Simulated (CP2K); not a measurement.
**PM6 run of C4H8N+ (SMILES CC#[N+]CC)**

Aim: the vertical ionisation energy of C4H8N+ at PM6, from 2 runs. 

Program for the calculation: CP2K 2026.2.

2 further runs of the same task are left out: 1 that didn't finish, 1 set aside as unsound or not needed.

### Step 1. The molecule

C4H8N+ has 13 atoms, charge +1, and is taken as a singlet. SMILES: `CC#[N+]CC`. The shape is that of a GFN2-xTB optimisation.

Bond lengths: C1–C2 1.402 Å, C2–N3 1.150 Å, N3–C4 1.387 Å, C4–C5 1.527 Å, C1–H6 1.093 Å, C1–H7 1.093 Å, C1–H8 1.093 Å, C4–H9 1.095 Å, C4–H10 1.095 Å, C5–H11 1.087 Å, C5–H12 1.087 Å, C5–H13 1.086 Å. Some angles: C1–C2–N3 178.7°, C2–N3–C4 175.8°, N3–C4–C5 110.9°, C2–C1–H6 110.2°, C2–C1–H7 109.9°, C2–C1–H8 110.1°, N3–C4–H9 107.5°, N3–C4–H10 107.5°, C5–C4–H9 110.9°, C5–C4–H10 110.9°.

### Step 2. Energy and gradient at PM6

Input file molecule.inp:

```
&GLOBAL
  PROJECT_NAME molecule
  RUN_TYPE ENERGY_FORCE
  PRINT_LEVEL MEDIUM
&END
&FORCE_EVAL
  METHOD Quickstep
  &DFT
    CHARGE 1
    MULTIPLICITY 1
    ! Quickstep
    &QS
      METHOD PM6
      EPS_DEFAULT 1.0E-10
      &SE
        &COULOMB
          CUTOFF [angstrom] 50
          RC_RANGE [angstrom] 0
        &END
        &EXCHANGE
          CUTOFF [angstrom] 50
          RC_RANGE [angstrom] 0
        &END
      &END
    &END
    &POISSON
      PERIODIC NONE
      POISSON_SOLVER ANALYTIC
    &END
    &SCF
      SCF_GUESS ATOMIC
      EPS_SCF 1.0E-07
      MAX_SCF 30
      &OT ON
        MINIMIZER CG
        PRECONDITIONER FULL_SINGLE_INVERSE
      &END
      &OUTER_SCF
        EPS_SCF 1.0E-07
        MAX_SCF 5
      &END
    &END
    ! extra output
    &PRINT
      &MOMENTS
        PERIODIC F
        REFERENCE COM
        MAX_MOMENT 1
      &END
      &MO_CUBES
        NLUMO 3
        NHOMO -1
        WRITE_CUBE F
      &END
      &HIRSHFELD OFF
      &END
    &END
  &END
  &SUBSYS
    &CELL
      ABC [angstrom] 21.4 19.1 20.3
      PERIODIC NONE
    &END
    &COORD
      C     -2.328600     0.085250     1.175150
      C     -1.019110     0.232570     0.697570
      N      0.060020     0.370460     0.324240
      C      1.342310     0.464640    -0.195740
      C      1.567620    -0.583010    -1.283270
      H     -2.314840    -0.215460     2.225760
      H     -2.852220    -0.679230     0.595300
      H     -2.869630     1.030560     1.083270
      H      1.462350     1.476190    -0.596640
      H      2.045060     0.326310     0.632060
      H      1.451240    -1.588230    -0.887550
      H      0.875710    -0.442810    -2.109170
      H      2.580090    -0.477250    -1.660980
    &END
    &TOPOLOGY
      &CENTER_COORDINATES
      &END
    &END
  &END
  &PRINT
    &FORCES ON
    &END
  &END
&END
```

The run is started by

```console
$ OMP_NUM_THREADS=1 cp2k.psmp -i molecule.inp -o molecule.out
```

The log of the run:

```text
CP2K| version string:                                       CP2K version 2026.2
 CP2K| Input file name                                              molecule.inp

 GLOBAL| Basis set file name                                           BASIS_SET
 GLOBAL| Potential file name                                           POTENTIAL
 GLOBAL| Coordinate file name                                      __STD_INPUT__
 GLOBAL| Method name                                                        CP2K
 GLOBAL| Project name                                                   molecule
 GLOBAL| Run type                                                   ENERGY_FORCE
 GLOBAL| FFT library                                                       FFTW3
 GLOBAL| Diagonalization library                                       ScaLAPACK
 GLOBAL| Global print level                                               MEDIUM
 GLOBAL| Total number of message passing processes                             1
 GLOBAL| Number of threads for this process                                    1
 GLOBAL| CPU model name           Intel(R) Xeon(R) Platinum 8259CL CPU @ 2.50GHz

 CELL| Volume [angstrom^3]:                                          8297.422000
 CELL| Vector a [angstrom]:      21.400     0.000     0.000   |a| =    21.400000
 CELL| Vector b [angstrom]:       0.000    19.100     0.000   |b| =    19.100000
 CELL| Vector c [angstrom]:       0.000     0.000    20.300   |c| =    20.300000
 CELL| Angle (b,c), alpha [degree]:                                    90.000000
 CELL| Angle (a,c), beta  [degree]:                                    90.000000
 CELL| Angle (a,b), gamma [degree]:                                    90.000000
 CELL| Numerically orthorhombic:                                             YES
 CELL| Periodicity                                                          NONE

 GENERATE|  Preliminary Number of Bonds generated:                             0
 GENERATE|  Achieved consistency in connectivity generation.

                                   2008 - 2015

 SEMIEMPIRICAL|                             Coulomb Integral cutoff/taper values
 SEMIEMPIRICAL| Cutoff [a.u.]                                             94.486
 SEMIEMPIRICAL| Taper  [a.u.]                                             94.486
 SEMIEMPIRICAL| Range  [a.u.]                                              0.000

 SEMIEMPIRICAL|                            Exchange Integral cutoff/taper values
 SEMIEMPIRICAL| Cutoff [a.u.]                                             94.486
 SEMIEMPIRICAL| Taper  [a.u.]                                             94.486
 SEMIEMPIRICAL| Range  [a.u.]                                              0.000

 ATOMIC KIND INFORMATION

  1. Atomic kind: C                                     Number of atoms:       4

     Orbital Basis Set                                             Carbon_STO-6G

       Number of orbital shell sets:                                           2
       Number of orbital shells:                                               2
       Number of primitive Cartesian functions:                               12
       Number of Cartesian basis functions:                                    4
       Number of spherical basis functions:                                    4
       Norm type:                                                              2

     AE Potential information for                                         Carbon
       Gaussian exponent of the core charge distribution:               3.373250
       Electronic configuration (s p d ...):                       2   2   0   0

  2. Atomic kind: N                                     Number of atoms:       1

     Orbital Basis Set                                           Nitrogen_STO-6G

       Number of orbital shell sets:                                           2
       Number of orbital shells:                                               2
       Number of primitive Cartesian functions:                               12
       Number of Cartesian basis functions:                                    4
       Number of spherical basis functions:                                    4
       Norm type:                                                              2

     AE Potential information for                                       Nitrogen
       Gaussian exponent of the core charge distribution:               3.555556
       Electronic configuration (s p d ...):                       2   3   0   0

  3. Atomic kind: H                                     Number of atoms:       8

     Orbital Basis Set                                           Hydrogen_STO-6G

       Number of orbital shell sets:                                           1
       Number of orbital shells:                                               1
       Number of primitive Cartesian functions:                                6
       Number of Cartesian basis functions:                                    1
       Number of spherical basis functions:                                    1
       Norm type:                                                              2

     AE Potential information for                                       Hydrogen
       Gaussian exponent of the core charge distribution:              12.500000
       Electronic configuration (s p d ...):                       1   0   0   0

 MOLECULE KIND INFORMATION

 All atoms are their own molecule, skipping detailed information

 TOTAL NUMBERS AND MAXIMUM NUMBERS

  Total number of            - Atomic kinds:                                   3
                             - Atoms:                                         13
                             - Shell sets:                                    18
                             - Shells:                                        18
                             - Primitive Cartesian functions:                108
                             - Cartesian basis functions:                     28
                             - Spherical basis functions:                     28

  Maximum angular momentum of the orbital basis functions:                     1

 MODULE QUICKSTEP: ATOMIC COORDINATES IN ANGSTROM

   Atom Kind Element         X             Y             Z       Z(eff)     Mass
      1    1 C     6      8.516170      9.691270     11.266855   4.0000  12.0107
      2    1 C     6      9.825660      9.838590     10.789275   4.0000  12.0107
      3    2 N     7     10.904790      9.976480     10.415945   5.0000  14.0067
      4    1 C     6     12.187080     10.070660      9.895965   4.0000  12.0107
      5    1 C     6     12.412390      9.023010      8.808435   4.0000  12.0107
      6    3 H     1      8.529930      9.390560     12.317465   1.0000   1.0079
[... 5 lines of this table left out ...]
     12    3 H     1     11.720480      9.163210      7.982535   1.0000   1.0079
     13    3 H     1     13.424860      9.128770      8.430725   1.0000   1.0079

 SCF PARAMETERS         Density guess:                                    ATOMIC
                        --------------------------------------------------------
                        max_scf:                                              30
                        max_scf_history:                                       0
                        max_diis:                                              4
                        --------------------------------------------------------
                        eps_scf:                                        1.00E-07
                        eps_scf_history:                                0.00E+00
                        eps_diis:                                       0.00E+00
                        eps_eigval:                                     1.00E-05
                        --------------------------------------------------------
                        level_shift [a.u.]:                             0.000000
                        --------------------------------------------------------
                        Outer loop SCF in use
                        No variables optimised in outer loop
                        eps_scf                                         1.00E-07
                        max_scf                                                5
                        No outer loop optimization
                        step_size                                       5.00E-01

 PW_GRID| Information for grid number                                          1
 PW_GRID| Cutoff [a.u.]                                                      1.0
 PW_GRID| spherical cutoff:                                                   NO
 PW_GRID|   Bounds   1            -10       9                Points:          20
 PW_GRID|   Bounds   2             -9       8                Points:          18
 PW_GRID|   Bounds   3             -9       8                Points:          18
 PW_GRID| Volume element (a.u.^3)   8.641         Volume (a.u.^3)     55993.7798
 PW_GRID| Grid span                                                    FULLSPACE

 POISSON| Solver                                                        ANALYTIC
 POISSON| Periodicity                                                       NONE

 Extrapolation method: initial_guess

 Number of electrons:                                                         28
 Number of occupied orbitals:                                                 14
 Number of molecular orbitals:                                                14

 Number of orbital functions:                                                 28
 Number of independent orbital functions:                                     28

 SCF WAVEFUNCTION OPTIMIZATION

  ----------------------------------- OT ---------------------------------------
  Minimizer      : CG                  : conjugate gradient
  Preconditioner : FULL_SINGLE_INVERSE : inversion of
                                         H + eS - 2*(Sc)(c^T*H*c+const)(Sc)^T
  Precond_solver : DEFAULT
  Line search    : 2PNT                : 2 energies, one gradient
  stepsize       :    0.08000000                  energy_gap     :    0.08000000
  eps_taylor     :   0.10000E-15                  max_taylor     :             4
  ----------------------------------- OT ---------------------------------------

  Step     Update method      Time    Convergence         Total energy    Change
  ------------------------------------------------------------------------------
     1 OT CG       0.80E-01    0.0     0.27478678       -21.3337123705 -2.13E+01
     - OT LS       0.32E+00    0.0                      -23.4218576812
     2 OT CG       0.32E+00    0.0     0.26150049       -24.0146069051 -2.68E+00
     - OT LS       0.18E+00    0.0                      -24.9623278777
     3 OT CG       0.18E+00    0.0     0.20808168       -25.1305260674 -1.12E+00
     - OT LS       0.19E+00    0.0                      -26.7458805971
[... 51 lines of this table left out ...]
     - OT LS       0.21E+00    0.0                      -28.0879510643
    30 OT CG       0.21E+00    0.0     0.00928795       -28.0888363228 -4.40E-03

  Leaving inner SCF loop after reaching    30 steps.

  Core-core repulsion energy [eV]:                           2168.98086450459641
  Core Hamiltonian energy [eV]:                             -1194.85698150576741
  Two-electron integral energy [eV]:                        -3476.91998052737517
  Electronic energy [eV]:                                   -2933.31697176945499

  Total energy [eV]:                                         -764.33610726485847

  Atomic reference energy [eV]:                               778.35038767674655
  Heat of formation [kcal/mol]:                               323.17700937324588

  outer SCF iter =    1 RMS gradient =   0.93E-02 energy =        -28.0888363228

  ----------------------------------- OT ---------------------------------------
  Minimizer      : CG                  : conjugate gradient
  Preconditioner : FULL_SINGLE_INVERSE : inversion of
                                         H + eS - 2*(Sc)(c^T*H*c+const)(Sc)^T
  Precond_solver : DEFAULT
  Line search    : 2PNT                : 2 energies, one gradient
  stepsize       :    0.08000000                  energy_gap     :    0.08000000
  eps_taylor     :   0.10000E-15                  max_taylor     :             4
  ----------------------------------- OT ---------------------------------------

  Step     Update method      Time    Convergence         Total energy    Change
  ------------------------------------------------------------------------------
     1 OT CG       0.80E-01    0.1     0.05750708       -28.0932693419 -4.43E-03
     - OT LS       0.31E+00    0.0                      -28.1836271845
     2 OT CG       0.31E+00    0.0     0.03097644       -28.2780406899 -1.85E-01
     - OT LS       0.21E+00    0.0                      -28.3014668851
     3 OT CG       0.21E+00    0.0     0.01616160       -28.3100087507 -3.20E-02
     - OT LS       0.23E+00    0.0                      -28.3215673936
[... 25 lines of this table left out ...]
     - OT LS       0.29E+00    0.0                      -28.3231978722
    17 OT CG       0.29E+00    0.0     0.00000004       -28.3231978722 -5.76E-13

  *** SCF run converged in    17 steps ***

  Core-core repulsion energy [eV]:                           2168.98086450459641
  Core Hamiltonian energy [eV]:                             -1211.39023777188049
  Two-electron integral energy [eV]:                        -3456.60807215460090
  Electronic energy [eV]:                                   -2939.69427384918072

  Total energy [eV]:                                         -770.71340934458453

  Atomic reference energy [eV]:                               778.35038767674655
  Heat of formation [kcal/mol]:                               176.11291807339396

  outer SCF iter =    2 RMS gradient =   0.45E-07 energy =        -28.3231978722
  outer SCF loop converged in   2 iterations or   92 steps

 POPULATION ANALYSIS

  # Atom   Element   Kind        Atomic population                    Net charge
       1      C         1                 4.461422                     -0.461422
       2      C         1                 3.707154                      0.292846
       4      C         1                 4.094295                     -0.094295
       5      C         1                 4.473324                     -0.473324
       3      N         2                 4.961372                      0.038628
       6      H         3                 0.759242                      0.240758
[... 5 lines of this table left out ...]
      12      H         3                 0.815325                      0.184675
      13      H         3                 0.794272                      0.205728
 # Total charge                          28.000000                      1.000000

 SE_DIPOLE| Dipole type                                             non-periodic
 SE_DIPOLE| Moment [a.u.]           0.52237271      -0.22401595      -0.45225715
 SE_DIPOLE| Moment [Debye]          1.32773886      -0.56939171      -1.14952291
 SE_DIPOLE| Derivative [a.u.]       0.00000000       0.00000000       0.00000000

 *** WARNING in qs_scf_post_se.F:140 :: Printing of MO cube files not ***
 *** implemented for Semi-Empirical method.                           ***

 ENERGY| Total FORCE_EVAL ( QS ) energy [hartree]            -28.323197872161693

 FORCES| Atomic forces [hartree/bohr]
 FORCES|   Atom     x               y               z               |f|
 FORCES|      1 -1.04861223E-03  3.51122199E-04  5.89994298E-04   1.25338249E-03
 FORCES|      2  1.71548692E-02  1.79730606E-03 -5.97451802E-03   1.82541697E-02
 FORCES|      3 -4.12527344E-02 -4.62608385E-03  1.49472277E-02   4.41203849E-02
 FORCES|      4  2.83815124E-02 -4.82803435E-03 -1.78396063E-02   3.38684472E-02
 FORCES|      5 -5.38374778E-03  6.23251340E-03  8.35129081E-03   1.17291526E-02
 FORCES|      6 -6.73091899E-03 -4.02642000E-03  1.40180108E-02   1.60630618E-02
[... 6 lines of this table left out ...]
 FORCES|     13  9.34626167E-03 -2.10297127E-03 -6.37057915E-03   1.15047544E-02
 FORCES| Sum    -1.52655666E-16  7.63278329E-16  4.71844785E-16
 FORCES| Total atomic force                                       9.10239014E-16

 MEMORY| Estimated peak process memory [MiB]                                 188

 -------------------------------------------------------------------------------
 ----                             MULTIGRID INFO                            ----
 -------------------------------------------------------------------------------
 total grid count     :           930              cutoff [a.u.]            1.00

 -------------------------------------------------------------------------------
 -                                                                             -
 -                                T I M I N G                                  -
 -                                                                             -
 -------------------------------------------------------------------------------
 SUBROUTINE                       CALLS  ASD         SELF TIME        TOTAL TIME
                                MAXIMUM       AVERAGE  MAXIMUM  AVERAGE  MAXIMUM
 CP2K                                 1  1.0    0.009    0.009    1.537    1.537
 qs_forces                            1  2.0    0.000    0.000    1.515    1.515
 qs_energies                          1  3.0    0.000    0.000    1.510    1.510
 scf_env_do_scf                       1  4.0    0.000    0.000    1.502    1.502
 scf_env_do_scf_inner_loop           92  5.0    0.010    0.010    1.466    1.466
 qs_scf_new_mos                      92  6.0    0.001    0.001    1.297    1.297
 qs_scf_loop_do_ot                   92  7.0    0.001    0.001    1.296    1.296
 ot_scf_mini                         92  8.0    0.002    0.002    1.203    1.203
 dbcsr_multiply_generic            1262 11.0    0.061    0.061    1.071    1.071
 ot_mini                             92  9.0    0.001    0.001    0.569    0.569
 make_m2s                          2524 12.0    0.034    0.034    0.513    0.513
 qs_ot_get_derivative                47 10.0    0.001    0.001    0.507    0.507
 qs_ot_get_p                         94  9.0    0.001    0.001    0.478    0.478
 qs_ot_get_derivative_diag           45 11.0    0.002    0.002    0.385    0.385
 make_images                       2524 13.0    0.066    0.066    0.316    0.316
 -------------------------------------------------------------------------------

 -------------------------------------------------------------------------------
```

Run time: 2.8 s. Hardware: 1 thread of Intel Xeon Platinum 8259CL at 2.50GHz (Skylake/Cascade Lake), shared host; peak memory 0.19 GiB.

(Continued in part 2 of 2.)
